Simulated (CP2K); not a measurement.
# A workflow on B2H4F− (SMILES B[BH2-]F), part 2 of 2

CP2K 2026.2. Earlier steps stand in the parts before.

## (3) The triplet: energy and forces at AM1 (run 2)

gas.inp reads:

```
&GLOBAL
  PROJECT gas
  RUN_TYPE ENERGY_FORCE
  PRINT_LEVEL MEDIUM
&END GLOBAL

&FORCE_EVAL
  METHOD Quickstep
  &DFT
    CHARGE -1
    MULTIPLICITY 3
    UKS T
    # Quickstep
    &QS
      METHOD AM1
      EPS_DEFAULT 1.0E-10
      &SE
        &COULOMB
          CUTOFF [angstrom] 50
          RC_RANGE [angstrom] 0
        &END COULOMB
        &EXCHANGE
          CUTOFF [angstrom] 50
          RC_RANGE [angstrom] 0
        &END EXCHANGE
      &END SE
    &END QS
    &POISSON
      PERIODIC NONE
      POISSON_SOLVER ANALYTIC
    &END POISSON
    # self-consistent field
    &SCF
      SCF_GUESS ATOMIC
      EPS_SCF 1.0E-07
      MAX_SCF 100
      &DIAGONALIZATION
        ALGORITHM STANDARD
      &END DIAGONALIZATION
      &MIXING
        METHOD DIRECT_P_MIXING
        ALPHA 0.4
      &END MIXING
    &END SCF
    &PRINT
      &MOMENTS
        PERIODIC F
        REFERENCE COM
        MAX_MOMENT 1
      &END MOMENTS
      &MO ON
        ENERGIES T
        OCCUPATION_NUMBERS T
        NDIGITS 6
        &EACH
          QS_SCF 0
        &END EACH
        ADD_LAST NUMERIC
      &END MO
      &HIRSHFELD OFF
      &END HIRSHFELD
    &END PRINT
  &END DFT
  &SUBSYS
    &CELL
      ABC 11.5 10.8 10.9
      PERIODIC NONE
    &END CELL
    &COORD
      B      5.271404     4.825311     4.862283
      B      6.192922     5.688709     5.821893
      F      7.528730     5.533124     5.703791
      H      4.066595     4.893034     4.890674
      H      5.601930     4.024993     4.018233
      H      5.802771     5.380033     6.941109
      H      5.852750     6.840086     5.579366
    &END COORD
    &TOPOLOGY
      &CENTER_COORDINATES
      &END CENTER_COORDINATES
    &END TOPOLOGY
  &END SUBSYS
  # extra output
  &PRINT
    &FORCES ON
    &END FORCES
  &END PRINT
&END FORCE_EVAL
```

Command:

```console
OMP_NUM_THREADS=1 cp2k.psmp -i gas.inp -o gas.out
```

The log of the run (excerpt; [...] marks lines left out):

```text
CP2K| version string:                                       CP2K version 2026.2
[...]
 GLOBAL| Method name                                                        CP2K
[...]
 GLOBAL| Run type                                                   ENERGY_FORCE
[...]
                             - Atoms:                                          7
[...]
                             - Spherical basis functions:                     16
[...]
 Number of electrons:                                                         10
[...]
     1 P_Mix/Diag. 0.40E+00    0.0     0.51439164       -21.1003390502 -2.11E+01
[...]
    70 DIIS/Diag.  0.69E-07    0.0     0.00000009       -24.8531344037 -2.10E-13
  *** SCF run converged in    70 steps ***
  Core-core repulsion energy [eV]:                            707.61440460364815
  Core Hamiltonian energy [eV]:                             -1096.04600966305998
  Two-electron integral energy [eV]:                         -575.71315047906194
  Electronic energy [eV]:                                   -1383.90258490259066
  Total energy [eV]:                                         -676.28818029894273
  Atomic reference energy [eV]:                               676.93641134258576
  Heat of formation [kcal/mol]:                                14.94856417242365
[...]
 SE_DIPOLE| Moment [Debye]         -2.91282861      -0.38402254      -0.51147917
 SE_DIPOLE| Derivative [a.u.]       0.00000000       0.00000000       0.00000000
 ENERGY| Total FORCE_EVAL ( QS ) energy [hartree]            -24.853134403747056
 FORCES| Atomic forces [hartree/bohr]
 FORCES|   Atom     x               y               z               |f|
 FORCES|      1 -5.36034207E-02 -2.51386531E-02 -2.83084729E-02   6.56250579E-02
 FORCES|      2  8.36477862E-02  2.79064259E-02  3.28237255E-02   9.40910076E-02
 FORCES|      3 -2.56869467E-02  6.95802334E-03  6.55944190E-03   2.74091152E-02
 FORCES|      4 -1.84002325E-02  1.00431561E-02  9.86777592E-03   2.31690859E-02
 FORCES|      5  2.38951164E-02 -1.17893986E-02 -1.19408984E-02   2.91984856E-02
 FORCES|      6 -5.19545858E-03 -1.23711831E-02  3.26654078E-03   1.38097520E-02
 FORCES|      7 -4.65684420E-03  4.39162936E-03 -1.22681128E-02   1.38376009E-02
 FORCES| Sum    -2.22044605E-16 -1.52655666E-16 -1.45716772E-16
 FORCES| Total atomic force                                       3.06334681E-16
[...]
```

Run time: 0.36 s. Hardware: 1 thread of Arm Neoverse V1, shared host.

## (4) The triplet: a structure relaxation at AM1 (run 3)

molecule.inp reads:

```
&FORCE_EVAL
   METHOD QS
   &DFT
      CHARGE -1
      MULTIPLICITY 3
      SPIN_POLARIZED T
      # Quickstep
      &QS
         METHOD AM1
         EPS_DEFAULT 1.0E-10
         &SE
            &COULOMB
               CUTOFF [angstrom] 50
               RC_RANGE [angstrom] 0
            &END COULOMB
            &EXCHANGE
               CUTOFF [angstrom] 50
               RC_RANGE [angstrom] 0
            &END EXCHANGE
         &END SE
      &END QS
      &POISSON
         PERIODIC NONE
         POISSON_SOLVER ANALYTIC
      &END POISSON
      # SCF settings
      &SCF
         SCF_GUESS ATOMIC
         EPS_SCF 1.0E-07
         MAX_SCF 100
         &DIAGONALIZATION
            ALGORITHM STANDARD
         &END DIAGONALIZATION
         &MIXING
            METHOD DIRECT_P_MIXING
            ALPHA 0.4
         &END MIXING
      &END SCF
      # extra output
      &PRINT
         &MOMENTS
            PERIODIC F
            REFERENCE COM
            MAX_MOMENT 1
         &END MOMENTS
         &MULLIKEN OFF
         &END MULLIKEN
         &HIRSHFELD OFF
         &END HIRSHFELD
      &END PRINT
   &END DFT
   # structure
   &SUBSYS
      &CELL
         ABC 11.5 10.8 10.9
         PERIODIC NONE
      &END CELL
      &COORD
         B      5.271404     4.825311     4.862283
         B      6.192922     5.688709     5.821893
         F      7.528730     5.533124     5.703791
         H      4.066595     4.893034     4.890674
         H      5.601930     4.024993     4.018233
         H      5.802771     5.380033     6.941109
         H      5.852750     6.840086     5.579366
      &END COORD
      &TOPOLOGY
         &CENTER_COORDINATES
         &END CENTER_COORDINATES
      &END TOPOLOGY
   &END SUBSYS
&END FORCE_EVAL

&MOTION
   &GEO_OPT
      OPTIMIZER BFGS
      MAX_ITER 100
      MAX_FORCE 4.5E-04
      RMS_FORCE 3.0E-04
   &END GEO_OPT
   &PRINT
      &TRAJECTORY
         &EACH
            GEO_OPT 1
         &END EACH
      &END TRAJECTORY
      &FORCES ON
         &EACH
            GEO_OPT 1
         &END EACH
      &END FORCES
      &RESTART OFF
      &END RESTART
      &RESTART_HISTORY OFF
      &END RESTART_HISTORY
   &END PRINT
&END MOTION

&GLOBAL
   PROJECT molecule
   RUN_TYPE GEO_OPT
   PRINT_LEVEL LOW
&END GLOBAL
```

Command:

```console
OMP_NUM_THREADS=1 cp2k.psmp -i molecule.inp > molecule.out 2>&1
```

The log of the run:

```text
CP2K| version string:                                       CP2K version 2026.2
 CP2K| Input file name                                              molecule.inp

 GLOBAL| Basis set file name                                           BASIS_SET
 GLOBAL| Potential file name                                           POTENTIAL
 GLOBAL| Coordinate file name                                      __STD_INPUT__
 GLOBAL| Method name                                                        CP2K
 GLOBAL| Project name                                                   molecule
 GLOBAL| Run type                                                        GEO_OPT
 GLOBAL| FFT library                                                       FFTW3
 GLOBAL| Diagonalization library                                       ScaLAPACK
 GLOBAL| Global print level                                                  LOW
 GLOBAL| Total number of message passing processes                             1
 GLOBAL| Number of threads for this process                                    1
 GLOBAL| CPU model name                                                  UNKNOWN

 GENERATE|  Preliminary Number of Bonds generated:                             0
 GENERATE|  Achieved consistency in connectivity generation.

                                   2008 - 2015

 SEMIEMPIRICAL|                             Coulomb Integral cutoff/taper values
 SEMIEMPIRICAL| Cutoff [a.u.]                                             94.486
 SEMIEMPIRICAL| Taper  [a.u.]                                             94.486
 SEMIEMPIRICAL| Range  [a.u.]                                              0.000

 SEMIEMPIRICAL|                            Exchange Integral cutoff/taper values
 SEMIEMPIRICAL| Cutoff [a.u.]                                             94.486
 SEMIEMPIRICAL| Taper  [a.u.]                                             94.486
 SEMIEMPIRICAL| Range  [a.u.]                                              0.000

 TOTAL NUMBERS AND MAXIMUM NUMBERS

  Total number of            - Atomic kinds:                                   3
                             - Atoms:                                          7
                             - Shell sets:                                    10
                             - Shells:                                        10
                             - Primitive Cartesian functions:                 60
                             - Cartesian basis functions:                     16
                             - Spherical basis functions:                     16

  Maximum angular momentum of the orbital basis functions:                     1

 SCF PARAMETERS         Density guess:                                    ATOMIC
                        --------------------------------------------------------
                        max_scf:                                             100
                        max_scf_history:                                       0
                        max_diis:                                              4
                        --------------------------------------------------------
                        eps_scf:                                        1.00E-07
                        eps_scf_history:                                0.00E+00
                        eps_diis:                                       1.00E-01
                        eps_eigval:                                     1.00E-05
                        --------------------------------------------------------
                        level_shift [a.u.]:                             0.000000
                        --------------------------------------------------------
                        Mixing method:                           DIRECT_P_MIXING
                        --------------------------------------------------------
                        No outer SCF

 BFGS| Use rational function optimization for step estimation:                NO
 BFGS| Use model Hessian for initial guess:                                  YES
 BFGS| Restart Hessian:                                                       NO
 BFGS| Trust radius:                                                       0.472

 *******************************************************************************
 ***                     STARTING GEOMETRY OPTIMIZATION                      ***
 ***                                   BFGS                                  ***
 *******************************************************************************

 Extrapolation method: initial_guess

 Spin 1

 Number of electrons:                                                         10
 Number of occupied orbitals:                                                 10
 Number of molecular orbitals:                                                10

 Spin 2

 Number of electrons:                                                          8
 Number of occupied orbitals:                                                  8
 Number of molecular orbitals:                                                 8

 Number of orbital functions:                                                 16
 Number of independent orbital functions:                                     16

 SCF WAVEFUNCTION OPTIMIZATION

  Step     Update method      Time    Convergence         Total energy    Change
[... 72 lines left out ...]
  *** SCF run converged in    70 steps ***
[... 6 lines left out ...]
  Total energy [eV]:                                         -676.28818029894273
[... 2 lines left out ...]
  Heat of formation [kcal/mol]:                                14.94856417242365
[... 1 line left out ...]
 SE_DIPOLE| Dipole type                                             non-periodic
 SE_DIPOLE| Moment [a.u.]          -1.14599505      -0.15108610      -0.20123141
 SE_DIPOLE| Moment [Debye]         -2.91282861      -0.38402254      -0.51147917
 SE_DIPOLE| Derivative [a.u.]       0.00000000       0.00000000       0.00000000
[... 6 lines left out ...]
 OPT| Total energy [hartree]                                      -24.8531344037
[... 27 lines left out ...]
  Step     Update method      Time    Convergence         Total energy    Change
[... 40 lines left out ...]
    40 DIIS/Diag.  0.37E-06    0.0     0.00000057       -24.8753631808 -1.10E-12
    41 DIIS/Diag.  0.37E-06    0.0     0.00000055       -24.8753631808 -2.20E-12
    42 DIIS/Diag.  0.37E-06    0.0     0.00000044       -24.8753631808 -2.07E-12
    43 DIIS/Diag.  0.37E-06    0.0     0.00000046       -24.8753631808 -1.67E-12
    44 DIIS/Diag.  0.37E-06    0.0     0.00000051       -24.8753631808 -1.73E-12
    45 DIIS/Diag.  0.37E-06    0.0     0.00000050       -24.8753631808 -1.94E-12
    46 DIIS/Diag.  0.37E-06    0.0     0.00000048       -24.8753631808 -1.89E-12
    47 DIIS/Diag.  0.37E-06    0.0     0.00000049       -24.8753631808 -1.86E-12
    48 DIIS/Diag.  0.38E-06    0.0     0.00000050       -24.8753631808 -1.93E-12
    49 DIIS/Diag.  0.38E-06    0.0     0.00000050       -24.8753631808 -1.98E-12
    50 DIIS/Diag.  0.38E-06    0.0     0.00000051       -24.8753631808 -2.03E-12
    51 DIIS/Diag.  0.39E-06    0.0     0.00000051       -24.8753631808 -2.10E-12
    52 DIIS/Diag.  0.39E-06    0.0     0.00000052       -24.8753631808 -2.12E-12
    53 DIIS/Diag.  0.39E-06    0.0     0.00000052       -24.8753631808 -2.20E-12
    54 DIIS/Diag.  0.40E-06    0.0     0.00000053       -24.8753631808 -2.26E-12
    55 DIIS/Diag.  0.40E-06    0.0     0.00000054       -24.8753631808 -2.32E-12
    56 DIIS/Diag.  0.41E-06    0.0     0.00000054       -24.8753631808 -2.41E-12
    57 DIIS/Diag.  0.41E-06    0.0     0.00000055       -24.8753631808 -2.48E-12
    58 DIIS/Diag.  0.42E-06    0.0     0.00000056       -24.8753631808 -2.56E-12
    59 DIIS/Diag.  0.42E-06    0.0     0.00000057       -24.8753631808 -2.65E-12
    60 DIIS/Diag.  0.43E-06    0.0     0.00000057       -24.8753631808 -2.73E-12
    61 DIIS/Diag.  0.43E-06    0.0     0.00000058       -24.8753631808 -2.83E-12
    62 DIIS/Diag.  0.44E-06    0.0     0.00000059       -24.8753631808 -2.92E-12
    63 DIIS/Diag.  0.44E-06    0.0     0.00000060       -24.8753631808 -3.02E-12
    64 DIIS/Diag.  0.45E-06    0.0     0.00000061       -24.8753631808 -3.13E-12
    65 DIIS/Diag.  0.46E-06    0.0     0.00000062       -24.8753631808 -3.24E-12
    66 DIIS/Diag.  0.46E-06    0.0     0.00000063       -24.8753631808 -3.34E-12
    67 DIIS/Diag.  0.47E-06    0.0     0.00000064       -24.8753631808 -3.46E-12
    68 DIIS/Diag.  0.48E-06    0.0     0.00000065       -24.8753631808 -3.59E-12
    69 DIIS/Diag.  0.49E-06    0.0     0.00000066       -24.8753631808 -3.71E-12
    70 DIIS/Diag.  0.49E-06    0.0     0.00000067       -24.8753631808 -3.84E-12
    71 DIIS/Diag.  0.50E-06    0.0     0.00000068       -24.8753631808 -3.98E-12
    72 DIIS/Diag.  0.51E-06    0.0     0.00000069       -24.8753631808 -4.12E-12
    73 DIIS/Diag.  0.52E-06    0.0     0.00000070       -24.8753631808 -4.26E-12
    74 DIIS/Diag.  0.53E-06    0.0     0.00000071       -24.8753631808 -4.40E-12
    75 DIIS/Diag.  0.53E-06    0.0     0.00000072       -24.8753631809 -4.56E-12
    76 DIIS/Diag.  0.54E-06    0.0     0.00000074       -24.8753631809 -4.72E-12
    77 DIIS/Diag.  0.55E-06    0.0     0.00000075       -24.8753631809 -4.89E-12
    78 DIIS/Diag.  0.56E-06    0.0     0.00000076       -24.8753631809 -5.06E-12
    79 DIIS/Diag.  0.57E-06    0.0     0.00000077       -24.8753631809 -5.25E-12
    80 DIIS/Diag.  0.58E-06    0.0     0.00000079       -24.8753631809 -5.41E-12
    81 DIIS/Diag.  0.59E-06    0.0     0.00000080       -24.8753631809 -5.61E-12
    82 DIIS/Diag.  0.60E-06    0.0     0.00000081       -24.8753631809 -5.79E-12
    83 DIIS/Diag.  0.61E-06    0.0     0.00000083       -24.8753631809 -6.01E-12
    84 DIIS/Diag.  0.62E-06    0.0     0.00000084       -24.8753631809 -6.24E-12
    85 DIIS/Diag.  0.63E-06    0.0     0.00000086       -24.8753631809 -6.42E-12
    86 DIIS/Diag.  0.64E-06    0.0     0.00000087       -24.8753631809 -6.66E-12
    87 DIIS/Diag.  0.65E-06    0.0     0.00000089       -24.8753631809 -6.92E-12
    88 DIIS/Diag.  0.66E-06    0.0     0.00000090       -24.8753631809 -7.14E-12
    89 DIIS/Diag.  0.67E-06    0.0     0.00000092       -24.8753631809 -7.38E-12
    90 DIIS/Diag.  0.69E-06    0.0     0.00000093       -24.8753631809 -7.66E-12
    91 DIIS/Diag.  0.70E-06    0.0     0.00000095       -24.8753631810 -7.93E-12
    92 DIIS/Diag.  0.71E-06    0.0     0.00000096       -24.8753631810 -8.19E-12
    93 DIIS/Diag.  0.72E-06    0.0     0.00000098       -24.8753631810 -8.48E-12
    94 DIIS/Diag.  0.73E-06    0.0     0.00000100       -24.8753631810 -8.82E-12
    95 DIIS/Diag.  0.75E-06    0.0     0.00000102       -24.8753631810 -9.09E-12
    96 DIIS/Diag.  0.76E-06    0.0     0.00000103       -24.8753631810 -9.40E-12
    97 DIIS/Diag.  0.77E-06    0.0     0.00000105       -24.8753631810 -9.75E-12
    98 DIIS/Diag.  0.79E-06    0.0     0.00000107       -24.8753631810 -1.01E-11
    99 DIIS/Diag.  0.80E-06    0.0     0.00000109       -24.8753631810 -1.04E-11
   100 DIIS/Diag.  0.81E-06    0.0     0.00000111       -24.8753631810 -1.08E-11

  Leaving inner SCF loop after reaching   100 steps.

  Core-core repulsion energy [eV]:                            697.36710412433092
  Core Hamiltonian energy [eV]:                             -1094.59653226079035
  Two-electron integral energy [eV]:                         -559.32725590798020
  Electronic energy [eV]:                                   -1374.26016021478040

  Total energy [eV]:                                         -676.89305609044936

  Atomic reference energy [eV]:                               676.93641134258576
  Heat of formation [kcal/mol]:                                 0.99979594486837

 *******************************************************************************
 *   ___                                                                       *
 *  /   \                                                                      *
 * [ABORT]                                                                     *
 *  \___/     SCF run NOT converged. To continue the calculation regardless,   *
 *    |             please set the keyword IGNORE_CONVERGENCE_FAILURE.         *
 *  O/|                                                                        *
 * /| |                                                                        *
 * / \                                                            qs_scf.F:702 *
 *******************************************************************************

 ===== Routine Calling Stack =====

            7 scf_env_do_scf
            6 qs_energies
            5 qs_forces
            4 cp_eval_at
            3 geoopt_bfgs
            2 cp_geo_opt
            1 CP2K

Program received signal SIGABRT: Process abort signal.

Backtrace for this error:
#0  0x4c8b2516f957 in ???
#1  0x4c8b45a24cac in __pthread_kill_implementation
#2  0x4c8b459cbfb7 in raise
#3  0x4c8b459b5d37 in abort
#4  0x4c8b25842d83 in ???
#5  0x4c8b25844297 in ???
#6  0x4c8b267199ab in ???
#7  0x4c8b26723c7b in ???
#8  0x4c8b2659555b in ???
#9  0x4c8b25424d13 in ???
#10  0x4c8b2521a0cf in ???
#11  0x4c8b26cef98b in ???
#12  0x4c8b279b2a7b in ???
#13  0x4c8b26ceed83 in ???
#14  0x4c8b25af6f57 in ???
#15  0x4c8b25af9d0b in ???
#16  0x4c8b25210db3 in ???
#17  0x4c8b2520ef13 in ???
#18  0x4c8b459b6573 in __libc_start_call_main
#19  0x4c8b459b6657 in __libc_start_main_impl
#20  0x4c8b2520f06f in ???
#21  0xffffffffffffffff in ???
```

Wall time 0.54 s (1 thread of Arm Neoverse V1, shared host).

No converged result was reached.

## (5) Outcome

What follows sums up all 2 parts.

```
                                                 quantity                      value
                      run 1, AM1: total energy at the end               -25.01081 Eh
                            run 1, AM1: heat of formation             -84.0 kcal/mol
                             triplet, run 2: total energy               -24.85313 Eh
       triplet, run 2: HOMO energy (highest over α and β)                    0.89 eV
triplet, run 2: heat of formation at this unrelaxed shape              14.9 kcal/mol
                 triplet, run 2: largest force on an atom                 4.838 eV/Å
                                           triplet, run 3  no result (not converged)
```

**Reading.** The optimisation (run 1, AM1) took 8 steps. 1 of the 3 runs did not end normally.
